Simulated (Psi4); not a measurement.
Interaction energy of HF ··· HF (SMILES F and F). Monomers: optimised at B3LYP-D3(BJ) (def2-TZVP), held rigid. Orientation: a higher rigid-body minimum at GFN2-xTB. The monomers approach along the line of their centres of mass (distance R); nothing else relaxes.

Geometry at R = 2.71 Å (first 2 atoms: monomer A):
```
4

F      0.4622     0.0000     0.0000
H     -0.4622     0.0000     0.0000
F      1.8259    -0.3161    -2.3390
H      1.6520    -0.1918    -1.4396
```

Levels of theory: PBE/def2-TZVP, counterpoise-corrected (Psi4); PBE-D3(BJ)/def2-TZVP, counterpoise-corrected (Psi4); wB97X-D/def2-TZVP, counterpoise-corrected (Psi4); CCSD(T)/aug-cc-pVDZ = DF-CCSD(T)/aug-cc-pVDZ, frozen core, counterpoise-corrected (Psi4 1.11).

Interaction energies in kcal/mol; the last columns give the difference from CCSD(T):

| R / Å | PBE/def2-TZVP | PBE-D3(BJ)/def2-TZVP | wB97X-D/def2-TZVP | CCSD(T)/aug-cc-pVDZ | PBE/def2-TZVP − CCSD(T)/aug-cc-pVDZ | PBE-D3(BJ)/def2-TZVP − CCSD(T)/aug-cc-pVDZ | wB97X-D/def2-TZVP − CCSD(T)/aug-cc-pVDZ |
|---|---|---|---|---|---|---|---|
| 2.11 | 12.01 | 11.73 | 12.28 | 15.17 | -3.17 | -3.44 | -2.90 |
| 2.31 | 0.87 | 0.61 | 1.08 | 2.72 | -1.86 | -2.12 | -1.64 |
| 2.54 | -3.44 | -3.68 | -3.19 | -2.33 | -1.11 | -1.35 | -0.86 |
| 2.71 | -4.24 | -4.47 | -3.94 | -3.40 | -0.84 | -1.07 | -0.54 |
| 2.93 | -4.13 | -4.33 | -3.83 | -3.49 | -0.64 | -0.84 | -0.34 |
| 3.14 | -3.60 | -3.78 | -3.39 | -3.09 | -0.50 | -0.68 | -0.29 |
| 3.44 | -2.76 | -2.90 | -2.71 | -2.40 | -0.36 | -0.50 | -0.31 |
| 3.68 | -2.19 | -2.30 | -2.23 | -1.92 | -0.27 | -0.38 | -0.31 |
| 4.22 | -1.32 | -1.39 | -1.42 | -1.20 | -0.12 | -0.19 | -0.22 |
| 4.91 | -0.76 | -0.79 | -0.83 | -0.71 | -0.05 | -0.08 | -0.12 |
| 5.94 | -0.40 | -0.41 | -0.44 | -0.38 | -0.02 | -0.03 | -0.06 |
| 7.20 | -0.22 | -0.22 | -0.23 | -0.20 | -0.01 | -0.02 | -0.03 |

PBE/def2-TZVP is furthest from CCSD(T)/aug-cc-pVDZ at 2.11 (-3.17 kcal/mol, below); its mean absolute difference over the points is 0.75 kcal/mol.

PBE-D3(BJ)/def2-TZVP is furthest from CCSD(T)/aug-cc-pVDZ at 2.11 (-3.44 kcal/mol, below); its mean absolute difference over the points is 0.89 kcal/mol.

wB97X-D/def2-TZVP is furthest from CCSD(T)/aug-cc-pVDZ at 2.11 (-2.90 kcal/mol, below); its mean absolute difference over the points is 0.63 kcal/mol.
